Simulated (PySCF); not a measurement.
Structure elucidation problem

Molecular formula: C5H7N. Simulated spectra:

¹H NMR (500 MHz, computed): δ 10.94 (br s, 1H), 8.31 (s, 1H), 2.21 (tt, J = 3.1, 1.1 Hz, 1H), 1.76 (m, 2H), 0.72 (m, 2H).

¹³C{¹H} NMR (computed): δ 172.9 (CH), 33.2 (CH2), 19.6 (CH), 15.7 (C).

[PySCF 2.14: couplings computed with B3LYP/pcJ-1 (spin–dipole term only in couplings to heteroatoms); GFN2-xTB geometry; PBE0/pcSseg-1 with gauge-including orbitals; one averaged value for each set of equivalent atoms; relativity neglected; no solvent; a single conformation]

Scale: TMS for ¹H (σ = 31.72 ppm), ¹³C (σ = 186.93 ppm) (reference shieldings calculated alike).

**Question.** Choose the structure that fits.
A. C=CC(=C)N=C
B. [H]/N=C\[C@]12C[C@H]1C2
C. C#CC/C=N\C
D. C=C(C#N)CC

**Answer.** B. 

The formula gives 3 degrees of unsaturation (2 rings in the answer). 4 carbon signals for 5 carbons: some carbons are equivalent by symmetry or fast rotation. Carbon types of the structure: 1 × C, 2 × CH, 2 × CH2, leaving 1 H on heteroatoms. δC 172.9: C=N carbon. δC 33.2, 19.6, 15.7: three-membered-ring carbon. δH 10.94: hydrogen on an imine nitrogen; labile proton, position sensitive to the medium. δH 8.31: hydrogen on a C=N carbon. δH 2.21, 1.76, 0.72: hydrogen on a three-membered-ring carbon.

The others: C=CC(=C)N=C would give 5 carbon signals, not 4; C=C(C#N)CC would give 5 carbon signals, not 4; C#CC/C=N\C would give 5 carbon signals, not 4.

The OH or NH signal is concentration- and solvent-dependent in practice; the value given is the gas-phase one. Multiplet labels drop couplings under 1 Hz and merge nearly equal ones. Couplings among chemically equivalent protons are left out too, so labels in AA′BB′ or AA′XX′ sets are apparent multiplicities. Unscaled 3J(H,H) at this level run about 10 % above measured values. Shifts are as computed. Against solution values, carbons near 30 ppm lie about +3 ppm off and those near 130 ppm about +5 ppm. Of 1211 compounds with measured shifts, 218 miss one by over three times the rms of a fit or turn the order of signals round; such compounds aren't used in these exercises. Couplings to exchangeable protons are dropped.

Wall time of the runs with 13 atoms in the input: PBE0/pcSseg-1 NMR shielding (4 runs), 10 to 12 s each; B3LYP/pcJ-1 indirect spin-spin coupling, 30 s. They ran on one thread of Arm Neoverse V1 (where recorded). This isn't a like-for-like benchmark. Some hosts were shared, so the times are rough.
